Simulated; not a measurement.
`CC(C)(C)C=O` → `CC(C)C=O` + `[CH2]` (triplet) at 600 K and 1 bar (formal loss of a carbene).

Isolated molecules relaxed with PBE0-D4/def2-TZVP; ΔE leaves out vibrations. CBS: MP2 limit from def2 TZ/QZ plus the TZ coupled-cluster correction, frozen cores. This one scheme is used for every species. Triplets are unrestricted, without spin–orbit coupling. One conformer a species, not always the lowest.

```json
{"species": "`CC(C)(C)C=O`", "CCSD(T)/CBS energy (Eh)": "-271.45682", "H − E (kJ/mol)": "441.4", "S (J/(mol·K))": "461.1"}
{"species": "`CC(C)C=O`", "CCSD(T)/CBS energy (Eh)": "-232.19217", "H − E (kJ/mol)": "355.0", "S (J/(mol·K))": "412.5"}
{"species": "`[CH2]` (triplet)", "CCSD(T)/CBS energy (Eh)": "-39.09499", "H − E (kJ/mol)": "66.5", "S (J/(mol·K))": "220.8"}
```

H − E and S are ideal-gas, rigid-rotor, harmonic terms from PBE0-D4/def2-TZVP, for one conformer and one mirror image of each species, with the whole ground term of open shells counted as degenerate. 1 Eh = 2625.50 kJ/mol, R = 8.31446 J/(mol·K).

Q: By hand: ΔE, ΔH, ΔS and ΔG.

A: ΔE = (-232.19217) + (-39.09499) − (-271.45682) = 0.16966 Eh = 445.4 kJ/mol. Δ(H − E) = 355.0 + 66.5 − 441.4 = -19.9, so ΔH = 425.5 kJ/mol. ΔS = 412.5 + 220.8 − 461.1 = 172.2 J/(mol·K). ΔG = 425.5 − 600 × (172.2)/1000 = 322.2 kJ/mol.

Q: By hand: the equilibrium constant, and the temperature at which ΔG would vanish if ΔH and ΔS stayed fixed.

A: log₁₀ K = −ΔG/(RT ln 10) = -28.0. ΔG = 0 at ΔH/ΔS = 2471 K.

The number of gas molecules changes by +1, which sets the sign of ΔS. A doubt of 5 kJ/mol in ΔE shifts log₁₀ K by 0.4 here. Other conformers and mirror images would add mixing entropy, several J/(mol·K) or more a flexible species. A triplet takes part, so the spin changes. These are equilibria of isolated gas molecules and say nothing of rates. Largest T1 diagnostic: 0.012 (customary marks: 0.02 for closed shells, 0.045 for open ones).

Wall times of runs on species here (3 to 16 atoms): PBE0-D4/def2-TZVP relaxation (3 runs), 2.4 to 34 s each on 2 to 4 threads, plus one NVIDIA H100 GPU for one of the runs; PBE0-D4/def2-TZVP vibrational analysis (3 runs), 1.9 s to 4.5 min each on 2 to 4 threads, plus one NVIDIA H100 GPU for one of the runs. They ran on AMD EPYC 7R13 or Intel Xeon Platinum 8375C. The hosts and some GPUs were shared with other jobs. The program was a development build.
